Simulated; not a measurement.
The C1–C2 bond of C3H8 (SMILES CCC) is stretched (multiplicity 1, the rest rigid).
Geometry at rest (charge 0, multiplicity 1):
```xyz
11

C      1.1922     0.5035    -0.0893
C      0.1125    -0.5740    -0.0332
C     -1.2918     0.0046     0.1186
H      2.1880     0.0694    -0.1978
H      1.0287     1.1785    -0.9332
H      1.1895     1.1087     0.8208
H      0.3186    -1.2529     0.7998
H      0.1590    -1.1836    -0.9405
H     -2.0484    -0.7814     0.1567
H     -1.3760     0.5935     1.0355
H     -1.5368     0.6632    -0.7185
```

Cores are frozen in the correlated methods.

Programs: an electronic-structure code (Gaussian orbitals).

Energies above the point at 1.526 Å (the B3LYP-D3(BJ) bond length), FIC-MRCISD+Q on CASSCF(2,2)/cc-pVDZ (kcal/mol): 11.91 at 1.374 Å; 5.24 at 1.679 Å; 108.02 at 4.885 Å.

Take the last value as the depth D of a Morse curve D(1 − e^(−a(R − R₀)))², fit a and R₀ to the two near points, and test it at 2.061 and 2.671 Å.


With D = 108.0, both near points (counted from the curve's value at 1.526 Å) are met by a = 1.76 Å⁻¹ and R₀ = 1.537 Å, so k = 2Da² = 669 kcal/(mol Å²). The curve then gives 39.1 and 80.6 kcal/mol; the level itself gives 40.1 and 85.6, so Morse is off by -1.0 and -5.0.

The program is a quantum-chemistry and plane-wave code.
